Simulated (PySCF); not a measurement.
# [HO2]− (hydroperoxide(1-)): PBE/def2-TZVPPD

What is the energy change on altering one bond length of [HO2]− (hydroperoxide(1-)) at PBE/def2-TZVPPD? Input form: a Python script.

Program for the calculation: PySCF 2.14.0.

4 further runs of the same task are left out: 4 set aside as unsound or not needed.

## Step 1: The molecule

The species is [HO2]− (3 atoms), meant as a singlet with charge -1. As SMILES, `[O-]O`. The shape is that of a GFN2-xTB optimisation.

Bond lengths: O1–O2 1.458 Å, O2–H3 0.963 Å. Angles: O1–O2–H3 100.3°.

## Step 2: A single-point energy at PBE/def2-TZVPPD

start.xyz reads:

```xyz
3
HO2
O     -0.355040     1.013280    -0.080710
O     -0.244450    -0.436620    -0.180910
H      0.599490    -0.576670     0.261620
```

run.py reads:

```python
# hydroperoxide(1-)
from pyscf import gto, dft

mol = gto.M(
    atom='start.xyz',
    basis='def2-tzvppd',
    verbose=3,
    spin=0,
    max_memory=1860,
    charge=-1,
)

mf = dft.RKS(mol)
mf.xc = 'pbe'
mf.conv_tol = 1e-10
mf.grids.level = 5
mf.kernel()
if not mf.converged:
    mf = mf.newton().run(mf.mo_coeff, mf.mo_occ)

energy = mf.e_tot
print('Final energy', energy)
```

Run with:

```bash
$ OMP_NUM_THREADS=1 python run.py
```

Standard output:

```text
converged SCF energy = -150.863159809618
Final energy -150.86315980961777
```

Run time: 5.7 s. Hardware: 1 thread of Intel Xeon 6975P-C (Granite Rapids), shared host; peak memory 0.46 GiB.

## Step 3: The distorted shape at the same level

calc.py reads:

```python
from pyscf import gto, dft

mol = gto.M(
    atom='O -0.388215 1.448223 -0.050652; O -0.244450 -0.436620 -0.180910; H 0.599490 -0.576670 0.261620',
    charge=-1,
    basis='def2-tzvppd',
    max_memory=1860,
    verbose=3,
)

mf = dft.RKS(mol)
mf.xc = 'pbe'
mf.grids.level = 5
mf.conv_tol = 1e-10
mf.kernel()
if not mf.converged:
    mf = mf.newton().run(mf.mo_coeff, mf.mo_occ)

energy = mf.e_tot
print('E(%s) = %.9f' % ('PBE', energy))
```

Run with:

```bash
$ OMP_NUM_THREADS=1 python calc.py
```

Standard output:

```text
converged SCF energy = -150.836731219627
E(PBE) = -150.836731220
```

Wall time 6 s (1 thread of Intel Xeon 6975P-C (Granite Rapids), shared host); peak memory 0.46 GiB.

## Step 4: What came out

At PBE/def2-TZVPPD:

| quantity | value |
| --- | --- |
| first shape: total energy | -150.86316 Eh |
| first shape: HOMO energy | 2.96 eV |
| first shape: LUMO energy | 4.29 eV |
| first shape: HOMO–LUMO gap (to an unbound level, set by the basis) | 1.34 eV |
| distorted shape: total energy | -150.83673 Eh |
| distorted shape: HOMO energy | 1.56 eV |
| distorted shape: LUMO energy | 2.47 eV |
| distorted shape: HOMO–LUMO gap (to an unbound level, set by the basis) | 0.91 eV |
| energy change with the O1–O2 bond stretched from 1.458 to 1.895 Å | 0.719 eV |

**Reading.** With the O1–O2 bond stretched from 1.458 to 1.895 Å the energy rises by 0.72 eV (69.4 kJ/mol). The first shape isn't relaxed at this level, so the change isn't measured from a minimum. The HOMO (first shape) lies at positive energy, 2.96 eV, as semi-local functionals often give for anions; only total energies tell whether the electron is bound. The HOMO (distorted shape) lies at positive energy, 1.56 eV, as semi-local functionals often give for anions; only total energies tell whether the electron is bound.
